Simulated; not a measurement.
1T (CdI2-type) ZrTe2, treated with HSE06 (plane waves, PAW).

Input file:

Input:
```yaml
crystal:
  lattice:
    - [3.9863543606, 0.0, 0.0]
    - [-1.9931771803, 3.4522841448, 0.0]
    - [0.0, 0.0, 7.064054665]
  atoms:
    - { symbol: Zr, position: [0.0, 0.0, 0.0] }
    - { symbol: Te, position: [0.3333333333, 0.6666666667, 0.2499616057] }
    - { symbol: Te, position: [0.6666666667, 0.3333333333, 0.7500383943] }
basis:
  ecutwfc: 460
  ecutrho_ratio: 4
  xc_grid: 2
kpoints:
  mp_grid: { grid: [9, 9, 4] }
hamiltonian:
  xc: hse06
  dispersion: none
  pseudopotentials: { kind: paw }
scf:
  occupations: { method: fermi_dirac, width: 0.05 }
  convergence: { dr2_threshold: 0.0000000003 }
output:
  forces: true
  stress: true
  eigenvalues: true
```

From the output:

```
WARN output.stress: scf.exx.energy_threshold = 1e-6 eV is looser than the 3e-8 eV advised for a stress under a hybrid functional (1e-8 eV for each atom of the …
Crystal: 3 atoms, lattice volume = 97.216 Å³
Basis set: ecut = 460 eV, 2143 PW (Γ), exchange–correlation on 60×60×100 points (8 copies of the dense FFT grid, shifted against one another)
Bands: 27, of which v1, the nominal top of the filled ones, is band 22 counted from 1 (21 counted from 0)
Symmetry: 12 space group operations
Space group: P-3m1 (ITA 164), of the structure as read, at distance tolerance 4.6e-5 Å
k-points: 43 of 324
SCF iter   1: F=—  HF=-18146.428828 eV  |F-HF|=—  |Δ(HF+E_count)|=         —  Δρ=1.62e-3  dr2=1.72e-3
SCF iter   2: F=—  HF=-18146.430245 eV  |F-HF|=—  |Δ(HF+E_count)|=   1.42e-3  Δρ=9.25e-4  dr2=5.59e-4
  ...
SCF 1 converged in 10 iterations: F = -18146.430685 eV  dr2 = 1.92e-10
Crystal: 3 atoms, lattice volume = 97.216 Å³
Initial density: handed on by an earlier stage of this run
Crystal: 3 atoms, lattice volume = 97.216 Å³
SCF iter   7: F=—  HF=-18157.901161 eV  |F-HF|=—  |Δ(HF+E_count)|=  3.09e-10  Δρ=4.50e-7  dr2=4.02e-10
SCF iter   8: F=-18157.901161 eV  HF=-18157.901161 eV  |F-HF|=7.28e-12  |Δ(HF+E_count)|=  9.82e-11  Δρ=6.37e-8  dr2=3.77e-11
SCF 3 converged in 8 iterations: F = -18157.901161 eV  dr2 = 3.77e-11
Free energy (F): -18157.901161 eV
Internal energy: -18157.896774 eV  (E = F + TS)
E sigma→0 (E₀):  -18157.898968 eV
Fermi energy:    8.884361 eV
--- Forces (eV/Å), atoms counted from 1 ---
  atom   1  Zr    -0.00000000    -0.00000000     0.00000000
  atom   2  Te     0.00000000    -0.00000000     0.00099880
  atom   3  Te    -0.00000000     0.00000000    -0.00099880
--- Stress (GPa, compression-positive) ---
        0.023180       0.000000       0.000000
        0.000000       0.023180       0.000000
        0.000000       0.000000       0.022951
  P = ⅓ Tr σ = 0.0231 GPa (0.231 kbar)
```

The PAW data were made under PBE.

Note: the cell comes from a level without a dispersion term, which matters for the spacing of layers, chains or molecules. Note: the relaxation could not lower the start's symmetry, so the cell can be a saddle point above a distorted one. Note: the cell has widely spaced layers and the level no dispersion term, so their spacing and the moduli can rest on weak binding.
